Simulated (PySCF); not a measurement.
# One shape, several levels: [BH4]− (SMILES [BH4-])

Aim: a comparison of 6 runs (M06-2X/STO-3G, PBE/STO-3G, SVWN5/STO-3G, r2SCAN/STO-3G, UMP2/STO-3G, FCI/STO-3G) of [BH4]−. Input form: a Python script.

Program for the calculation: PySCF 2.14.0.

10 further runs of the same task are left out: 1 that didn't finish, 9 set aside as unsound or not needed.

## (1) The structure to begin with

[BH4]−: 5 atoms, total charge -1, spin state singlet. SMILES: `[BH4-]`. The B1–H2 distance was set to 2.211 Å, away from the relaxed value. At this shape a bond of the SMILES string is far longer than usual.

Bond lengths: B1–H3 1.229 Å, B1–H4 1.229 Å, B1–H5 1.229 Å. Angles: H3–B1–H4 109.5°, H3–B1–H5 109.4°, H4–B1–H5 109.5°.

## (2) A single-point energy at M06-2X/STO-3G (run 1)

Contents of start.xyz:

```xyz
5
BH4
B     -0.546753    -0.797309    -0.174352
H      0.683660     0.997010     0.217690
H      0.179487    -1.785969    -0.241312
H     -1.147263    -0.657779    -1.237602
H     -1.356543    -0.945859     0.738608
```

Contents of run.py:

```python
from pyscf import gto, dft

system = gto.M(
    atom='start.xyz',
    basis='sto-3g',
    charge=-1,
    max_memory=1860,
    verbose=3,
)

mf = dft.RKS(system, xc='m06-2x')
mf.conv_tol = 1e-10
mf.grids.level = 5
mf.kernel()
if not mf.converged:
    mf = mf.newton().run(mf.mo_coeff, mf.mo_occ)

etot = mf.e_tot
print('E = %.10f Eh' % etot)
```

Command:

```
$ OMP_NUM_THREADS=1 python run.py
```

What it wrote:

```text
converged SCF energy = -26.6556845815543
E = -26.6556845816 Eh
```

Wall time 1.9 s (1 thread of Arm Neoverse V1, shared host); peak memory 0.16 GiB.

## (3) A single-point energy at PBE/STO-3G (run 2)

Contents of run.py:

```python
from pyscf import gto, dft

mol = gto.M(
    atom='''
B     -1.033213    -1.506696    -0.329478
H      1.291930     1.884076     0.411374
H      0.339181    -3.374992    -0.456014
H     -2.168013    -1.243022    -2.338729
H     -2.563495    -1.787414     1.395767
''',
    basis='sto-3g',
    verbose=3,
    charge=-1,
    unit='bohr',
    max_memory=1860,
    spin=0,
)

mf = dft.RKS(mol, xc='pbe')
mf.grids.level = 5
mf.conv_tol = 1e-10
mf.kernel()
if not mf.converged:
    mf = mf.newton().run(mf.mo_coeff, mf.mo_occ)

e_tot = mf.e_tot
print('E = %.10f Eh' % e_tot)
```

Command:

```
$ OMP_NUM_THREADS=1 python run.py
```

What it wrote:

```text
converged SCF energy = -26.6258226531378
E = -26.6258226531 Eh
```

Run time: 1.4 s. Hardware: 1 thread of Arm Neoverse V1, shared host; peak memory 0.15 GiB.

Runs 3 to 5 aren't shown in full; the table further down has their settings and results.

## (4) A single-point energy at FCI/STO-3G (run 6)

Contents of run.py:

```python
from pyscf import gto, scf, mcscf
from pyscf import fci

mol = gto.Mole()
mol.atom = '''
B   -0.546753  -0.797309  -0.174352
H    0.683660   0.997010   0.217690
H    0.179487  -1.785969  -0.241312
H   -1.147263  -0.657779  -1.237602
H   -1.356543  -0.945859   0.738608
'''
mol.verbose = 4
mol.charge = -1
mol.spin = 0
mol.basis = 'sto-3g'
mol.max_memory = 1860
mol.build()

hf = scf.RHF(mol)
hf.conv_tol = 1e-10
hf.kernel()
if not hf.converged:
    hf = hf.newton().run(hf.mo_coeff, hf.mo_occ)

cas = mcscf.CASCI(hf, hf.mo_coeff.shape[-1] - 1, (mol.nelec[0] - 1, mol.nelec[1] - 1))  # full CI above the frozen core
cas.fcisolver = fci.direct_spin0.FCI(mol)  # even spin states alone
cas.kernel()
print('<S^2> = %.4f' % cas.fcisolver.spin_square(cas.ci, cas.ncas, cas.nelecas)[0])
e_final = cas.e_tot
print('E(%s) = %.9f' % ('FCI', e_final))
```

Command:

```
$ OMP_NUM_THREADS=1 python run.py
```

What it wrote:

```text
PySCF version 2.14.0

[INPUT] num. atoms = 5
[INPUT] num. electrons = 10
[INPUT] charge = -1
[INPUT] spin (= nelec alpha-beta = 2S) = 0
[INPUT] symmetry False subgroup None
[INPUT] Mole.unit = angstrom
[INPUT] Symbol           X                Y                Z      unit          X                Y                Z       unit  Magmom
[INPUT]  1 B     -0.546753000000  -0.797309000000  -0.174352000000 AA   -1.033213427784  -1.506695646651  -0.329477529270 Bohr   0.0
[INPUT]  2 H      0.683660000000   0.997010000000   0.217690000000 AA    1.291930162320   1.884075843453   0.411374480057 Bohr   0.0
[INPUT]  3 H      0.179487000000  -1.785969000000  -0.241312000000 AA    0.339181272920  -3.374992276963  -0.456013590571 Bohr   0.0
[INPUT]  4 H     -1.147263000000  -0.657779000000  -1.237602000000 AA   -2.168012862847  -1.243022160490  -2.338728831214 Bohr   0.0
[INPUT]  5 H     -1.356543000000  -0.945859000000   0.738608000000 AA   -2.563494746196  -1.787414462455   1.395766833413 Bohr   0.0

nuclear repulsion = 9.00064444354798
number of shells = 7
number of NR pGTOs = 27
number of NR cGTOs = 9
basis = sto-3g
ecp = {}

******** <class 'pyscf.scf.hf.RHF'> ********
method = RHF
initial guess = minao
damping factor = 0
level_shift factor = 0
DIIS = <class 'pyscf.scf.diis.CDIIS'>
diis_start_cycle = 1
diis_space = 8
diis_damp = 0
SCF conv_tol = 1e-10
SCF conv_tol_grad = None
SCF max_cycles = 50
direct_scf = True
direct_scf_tol = 1e-13
Set gradient conv threshold to 1e-05
Initial guess from minao.
init E= -25.9814281949651
  HOMO = -0.151231127844862  LUMO = 0.152656577647763  gap/eV = 8.26921
cycle= 1 E= -26.3433438333475  delta_E= -0.362  |g|= 0.165  |ddm|= 2.04
  HOMO = 0.0962252073291312  LUMO = 0.575526714341234  gap/eV = 13.04246
cycle= 2 E= -26.3599247205894  delta_E= -0.0166  |g|= 0.0456  |ddm|= 0.301
  HOMO = 0.066016753819495  LUMO = 0.574982050736677  gap/eV = 13.84965
cycle= 3 E= -26.3611007626034  delta_E= -0.00118  |g|= 0.00802  |ddm|= 0.0942
  HOMO = 0.0688483120230088  LUMO = 0.571790730673975  gap/eV = 13.68576
cycle= 4 E= -26.3611275283524  delta_E= -2.68e-05  |g|= 0.00113  |ddm|= 0.0117
  HOMO = 0.0700957646347201  LUMO = 0.572337194565257  gap/eV = 13.66669
cycle= 5 E= -26.3611284195475  delta_E= -8.91e-07  |g|= 5.4e-05  |ddm|= 0.00252
  HOMO = 0.0700261481288703  LUMO = 0.572363700066313  gap/eV = 13.66930
cycle= 6 E= -26.3611284210061  delta_E= -1.46e-09  |g|= 5.17e-06  |ddm|= 9.44e-05
  HOMO = 0.0700299059591118  LUMO = 0.572358775453171  gap/eV = 13.66906
cycle= 7 E= -26.3611284210236  delta_E= -1.75e-11  |g|= 3.82e-07  |ddm|= 1.33e-05
  HOMO = 0.0700297129440463  LUMO = 0.572358727282584  gap/eV = 13.66907
Extra cycle  E= -26.3611284210237  delta_E= -9.24e-14  |g|= 1e-07  |ddm|= 6.61e-07
converged SCF energy = -26.3611284210237

******** <class 'pyscf.mcscf.casci.CASCI'> ********
CAS (4e+4e, 8o), ncore = 1, nvir = 0
natorb = False
canonicalization = True
sorting_mo_energy = False
******** <class 'pyscf.fci.direct_spin0.FCISolver'> ********
max. cycles = 100
conv_tol = 1e-10
davidson only = False
linear dependence = 1e-14
level shift = 0.001
max iter space = 12
nroots = 1
pspace_size = 400
spin = None
Density matrix diagonal elements [1.98032864 1.97534511 1.97534132 1.81754777 0.1856671  0.02207553
 0.02206157 0.02163295]
CASCI converged
CASCI E = -26.4673387323420  E(CI) = -10.6815681395106  S^2 = 0.0000000
<S^2> = 0.0000
E(FCI) = -26.467338732
```

It took 0.82 s on 1 thread of Arm Neoverse V1, shared host; peak memory 0.12 GiB.

## (5) The series

```
run          level  integration grid  frozen core orbitals  energy (Eh)  HOMO energy (eV)  LUMO energy (eV)  HOMO–LUMO gap (eV)  wall time
  1  M06-2X/STO-3G                 5                     –   -26.655685              3.11             12.27                9.16      1.9 s
  2     PBE/STO-3G                 5                     –   -26.625823              5.29             10.23                4.94      1.4 s
  3   SVWN5/STO-3G                 5                     –   -26.322052              5.47             10.46                4.99      1.3 s
  4  r2SCAN/STO-3G                 5                     –   -26.653582              5.05             10.36                5.31        2 s
  5    UMP2/STO-3G                 –                     1   -26.420240              2.34             15.83               13.49      0.8 s
  6     FCI/STO-3G                 –                     1   -26.467339              1.91             15.57               13.67     0.82 s
```

## (6) What came out

| quantity | value |
| --- | --- |
| run 6: total energy | -26.46734 Eh |
| run 6: HOMO energy (Hartree–Fock orbitals) | 1.91 eV |
| run 6: LUMO energy (Hartree–Fock orbitals) | 15.57 eV |
| run 6: HOMO–LUMO gap (to an unbound level, set by the basis) | 13.67 eV |
| run 6: correlation energy (1 core orbital frozen) | -106.2 mEh |

**Reading.** Against full CI in this basis: UMP2 +47.1 mEh. Over runs 1, 2, 3, 4 the HOMO–LUMO gap runs from 4.94 eV (PBE/STO-3G) to 9.16 eV (M06-2X/STO-3G). The empty levels of an anion lie above zero and hang on the basis. Totals of different functionals can't be ranked against each other. In runs 1, 2, 3, 4, 5, 6 the HOMO lies above zero, so the outermost electron may be held by the basis alone. In runs 1, 2, 3, 4, 5, 6 the basis is minimal, so the values are rough. Spin contamination of the reference: run 5 ⟨S²⟩ = 0.54. All runs together took 8.2 s, the longest 2 s.
